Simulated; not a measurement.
Input:

Input:
```yaml
crystal:
  periodic: [false, false, false]
  atoms:
    - {symbol: C, position_ang: [-0.00000000, -0.00000000, -0.47198407]}
    - {symbol: C, position_ang: [0.00000000, 0.00000000, 0.72801579]}
    - {symbol: H, position_ang: [-0.00000000, -0.00000000, -1.53619029]}
basis:
  gaussian:
    orbitals: def2-TZVPD
hamiltonian:
  xc: {name: BHLYP}
total_charge: -1
```

**Question.** Predict the final energy.

**Answer.** -76.69210 Eh (BHLYP/def2-TZVPD). The basis has 83 functions.
